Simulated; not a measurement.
The gradient vanishes at this geometry of SiH3(Me).

```xyz
8

Si    -0.8825     0.1044    -0.0223
C      0.9865    -0.1168     0.0250
H     -1.4408    -0.3762    -1.3255
H     -1.2503     1.5465     0.1394
H     -1.5364    -0.6702     1.0793
H      1.2580    -1.1750    -0.0959
H      1.3974     0.2337     0.9824
H      1.4680     0.4533    -0.7821
```
Charge 0, spin multiplicity 1.

Task: A frequency calculation with PBE/def2-TZVP, restricted as run follows. What does it show?

Result: Minimum. Modes (cm⁻¹): 192, 500, 500, 682, 854, 854, 902, 921, 921, 1236, 1411, 1411, 2158, 2162, 2162, 2979, 3060, 3060.
